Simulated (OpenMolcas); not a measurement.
# C2H7P (dimethylphosphine), step by step

We compute a single-point energy (HF/ANO-L-MB), then the energy (CASSCF(6,6)/ANO-L-VDZP), then a single-point energy (CASPT2(6,6)/ANO-L-VDZP) of C2H7P (dimethylphosphine). 

The calculation is run with OpenMolcas 26.06.

**1. The structure to begin with**

The species is C2H7P (10 atoms), meant as a singlet with charge 0. SMILES: `CPC`. Geometry: relaxed at GFN2-xTB.

Bond lengths: C1–P2 1.853 Å, P2–C3 1.853 Å, C1–H4 1.089 Å, C1–H5 1.088 Å, C1–H6 1.089 Å, P2–H7 1.403 Å, C3–H8 1.089 Å, C3–H9 1.088 Å, C3–H10 1.089 Å. Some angles: C1–P2–C3 98.4°, C1–P2–H7 95.3°, C3–P2–H7 95.3°, P2–C1–H4 111.5°, P2–C1–H5 109.1°, P2–C1–H6 108.8°, P2–C3–H8 108.8°, P2–C3–H9 109.0°, P2–C3–H10 111.5°, H4–C1–H5 109.6°.

**2. A single-point energy at HF/ANO-L-MB (run 1)**

Contents of step1.inp:

```
&GATEWAY
  Coord
  10
  bohr
  C     -1.76339793     1.05879465    -1.70413612
  P      1.24483819     1.65855593    -0.01587370
  C      1.21369550    -1.13882455     2.08999930
  H     -1.88932928    -0.89030667    -2.35063033
  H     -1.89403470     2.32955988    -3.31507095
  H     -3.33085016     1.45928431    -0.43163234
  H      2.78744052     0.55503146    -1.86822104
  H     -0.19532209    -0.84680517     3.56190698
  H      3.05612178    -1.32685230     2.98251695
  H      0.77083818    -2.85843753     1.05112236
  Basis
  ANO-L-MB
  Group
  NoSym

&SEWARD

&SCF
  PrOrbitals
  1 1
```

On the command line:

```console
$ export MOLCAS_MEM=1860
$ pymolcas step1.inp > step1.log
```

Log:

```text
--- Start Module: gateway ---
[...]
--- Stop Module: gateway /rc=_RC_ALL_IS_WELL_ ---
--- Start Module: seward ---
[...]
      Basis functions           26
--- Stop Module: seward /rc=_RC_ALL_IS_WELL_ ---
[...]
--- Start Module: scf ---
[...]
       Convergence after   8 Iterations
[...]
::    Total SCF energy                               -420.2905458766
[...]
      Total spin, S                                     0.0000000000
[...]
      Total electronic charge=   34.000000
      Total            charge=   -0.000000
[...]
      Dipole Moment (debye):
      Origin of the operator (angstrom)=    0.2667    0.4165    0.0321
                   X= -1.2293E-01               Y= -8.2865E-01               Z= -3.8305E-01           Total=  9.2114E-01
      Quadrupole Moment (debye*angstrom):
[...]
--- Stop Module: scf /rc=_RC_ALL_IS_WELL_ ---
[...]
```

Run time: 2.4 s. Hardware: 1 thread of Arm Neoverse V1, shared host; peak memory 0.37 GiB.

**3. The energy at CASSCF(6,6)/ANO-L-VDZP (RICD fitting) (run 2)**

Contents of step2.inp:

```
>>> EXPORT MOLCAS_PRINT=2
&GATEWAY
COORD
10
bohr
C     -1.76339793     1.05879465    -1.70413612
P      1.24483819     1.65855593    -0.01587370
C      1.21369550    -1.13882455     2.08999930
H     -1.88932928    -0.89030667    -2.35063033
H     -1.89403470     2.32955988    -3.31507095
H     -3.33085016     1.45928431    -0.43163234
H      2.78744052     0.55503146    -1.86822104
H     -0.19532209    -0.84680517     3.56190698
H      3.05612178    -1.32685230     2.98251695
H      0.77083818    -2.85843753     1.05112236
BASIS
ANO-L-MB
GROUP
NoSym
&SEWARD
&RASSCF
FILEORB
$CurrDir/step1.ScfOrb
SPIN
1
NACTEL
6 0 0
INACTIVE
14
RAS2
6
ORBLISTING
Nothing
>>> COPY $Project.RunFile RUNFIL1
>>> COPY $Project.RasOrb INPORB
&GATEWAY
COORD
10
bohr
C     -1.76339793     1.05879465    -1.70413612
P      1.24483819     1.65855593    -0.01587370
C      1.21369550    -1.13882455     2.08999930
H     -1.88932928    -0.89030667    -2.35063033
H     -1.89403470     2.32955988    -3.31507095
H     -3.33085016     1.45928431    -0.43163234
H      2.78744052     0.55503146    -1.86822104
H     -0.19532209    -0.84680517     3.56190698
H      3.05612178    -1.32685230     2.98251695
H      0.77083818    -2.85843753     1.05112236
BASIS
ANO-L-VDZP
GROUP
NoSym
RICD
&SEWARD
>>> COPY $Project.RunFile RUNFIL2
&EXPBAS
&RASSCF
FILEORB
$Project.ExpOrb
SPIN
1
NACTEL
6 0 0
INACTIVE
14
RAS2
6
ORBLISTING
Nothing
ORBAPPEAR
Compact
```

On the command line:

```console
$ export MOLCAS_MEM=1860
$ pymolcas step2.inp > step2.log
```

Log:

```text
--- Start Module: gateway ---
[...]
--- Stop Module: gateway /rc=_RC_ALL_IS_WELL_ ---
[...]
      Basis functions           26
[...]
      Number of active orbitals                  6
[...]
      Spin quantum number                      0.0
[...]
      Active orbitals                            6
[...]
      Number of CSFs                           175
[...]
      Number of root(s) required                 1
[...]
      Convergence after 15 iterations
[...]
      printout of CI-coefficients larger than  0.05 for root  1
      energy=    -420.331061
      conf/sym  111111     Coeff  Weight
             1  222000  -0.98129 0.96293
            21  2ud0ud   0.05786 0.00335
            26  u2du0d  -0.07284 0.00531
            31  202020   0.08556 0.00732
            38  ud2u0d  -0.05008 0.00251
            41  022200   0.07029 0.00494
      Natural orbitals and occupation numbers for root  1
      sym 1:   1.973157   1.970349   1.981413   0.024518   0.027232   0.023331
      ************************************************************************************************************************
      *                                                    Final results                                                     *
[...]
::    RASSCF root number  1 Total energy:   -420.33106101
[...]
      Basis functions           81
[...]
--- Start Module: expbas ---
[...]
--- Stop Module: expbas /rc=_RC_ALL_IS_WELL_ ---
--- Start Module: rasscf ---
[...]
      Convergence after 16 iterations
[...]
      Natural orbitals and occupation numbers for root  1
      sym 1:   1.978515   1.978503   1.983881   0.018656   0.018837   0.021608
      ************************************************************************************************************************
      *                                                    Final results                                                     *
[...]
::    RASSCF root number  1 Total energy:   -420.62668190
[...]
      Total electronic charge=   34.000000
      Total            charge=   -0.000000
[...]
      Dipole Moment (debye):
      Origin of the operator (angstrom)=    0.2667    0.4165    0.0321
                   X= -6.1236E-01               Y= -1.2632E+00               Z= -2.5050E-01           Total=  1.4260E+00
      Quadrupole Moment (debye*angstrom):
[...]
--- Stop Module: rasscf /rc=_RC_ALL_IS_WELL_ ---
[...]
```

Run time: 9 s. Hardware: 1 thread of Arm Neoverse V1, shared host; peak memory 0.37 GiB.

**4. A single-point energy at CASPT2(6,6)/ANO-L-VDZP (RICD fitting, ipea shift 0.25 Eh, pt2 variant SS) (run 3)**

Contents of step3.input:

```
&GATEWAY
  Coord
  10
  bohr
  C     -1.76339793     1.05879465    -1.70413612
  P      1.24483819     1.65855593    -0.01587370
  C      1.21369550    -1.13882455     2.08999930
  H     -1.88932928    -0.89030667    -2.35063033
  H     -1.89403470     2.32955988    -3.31507095
  H     -3.33085016     1.45928431    -0.43163234
  H      2.78744052     0.55503146    -1.86822104
  H     -0.19532209    -0.84680517     3.56190698
  H      3.05612178    -1.32685230     2.98251695
  H      0.77083818    -2.85843753     1.05112236
  Basis = ANO-L-VDZP
  Group = NoSym
  RICD

&SEWARD

&RASSCF
  FileOrb = $CurrDir/step2.RasOrb
  Spin = 1
  Nactel = 6 0 0
  Inactive = 14
  Ras2 = 6
  OrbListing = Nothing
  OrbAppear = Compact

&CASPT2
  Imaginary = 0.2
```

On the command line:

```console
$ export MOLCAS_MEM=1860
$ pymolcas step3.input > step3.log
```

Log:

```text
--- Start Module: gateway ---
[...]
--- Stop Module: gateway /rc=_RC_ALL_IS_WELL_ ---
[...]
      Basis functions           81
[...]
--- Start Module: rasscf ---
[...]
      Number of active orbitals                  6
[...]
      Spin quantum number                      0.0
[...]
      Active orbitals                            6
[...]
      Number of CSFs                           175
[...]
      Number of root(s) required                 1
[...]
      Convergence after  4 iterations
[...]
      printout of CI-coefficients larger than  0.05 for root  1
      energy=    -420.626682
      conf/sym  111111     Coeff  Weight
             1  222000  -0.98526 0.97074
            21  2ud0ud   0.05703 0.00325
            26  u2du0d  -0.06566 0.00431
            31  202020   0.06337 0.00402
            38  ud2u0d  -0.05216 0.00272
            41  022200   0.05943 0.00353
      Natural orbitals and occupation numbers for root  1
      sym 1:   1.978515   1.978503   1.983881   0.018656   0.018837   0.021608
      ************************************************************************************************************************
      *                                                    Final results                                                     *
[...]
::    RASSCF root number  1 Total energy:   -420.62668190
[...]
      Total electronic charge=   34.000000
      Total            charge=   -0.000000
[...]
      Dipole Moment (debye):
      Origin of the operator (angstrom)=    0.2667    0.4165    0.0321
                   X= -6.1237E-01               Y= -1.2632E+00               Z= -2.5050E-01           Total=  1.4260E+00
      Quadrupole Moment (debye*angstrom):
[...]
--- Stop Module: rasscf /rc=_RC_ALL_IS_WELL_ ---
[...]
--- Start Module: caspt2 ---
[...]
      E2 (Variational):          -0.3715971893
      Total energy:            -420.9982790928
[...]
      Reference weight:           0.87348
[...]
::    CASPT2 Root  1     Total energy:   -420.99827909
[...]
--- Stop Module: caspt2 /rc=_RC_ALL_IS_WELL_ ---
[...]
```

Wall time 6 s (1 thread of Arm Neoverse V1, shared host); peak memory 0.083 GiB.

**5. Summary of results**

| quantity | value |
| --- | --- |
| run 1, HF/ANO-L-MB: total energy | -420.29055 Eh |
| run 1, HF/ANO-L-MB: dipole moment | 0.92 D |
| run 1, HF/ANO-L-MB: HOMO energy | -11.11 eV |
| run 1, HF/ANO-L-MB: LUMO energy | 5.92 eV |
| run 1, HF/ANO-L-MB: HOMO–LUMO gap | 17.03 eV |
| run 2, CASSCF(6,6)/ANO-L-VDZP: total energy | -420.62668 Eh |
| run 2, CASSCF(6,6)/ANO-L-VDZP: dipole moment (CASSCF density) | 1.43 D |
| run 3, CASPT2(6,6)/ANO-L-VDZP: total energy | -420.99828 Eh |
| run 3, CASPT2(6,6)/ANO-L-VDZP: dipole moment (CASSCF density) | 1.43 D |

Mulliken charges (run 1, HF/ANO-L-MB) run from -0.88 on C1 to +0.43 on P2.
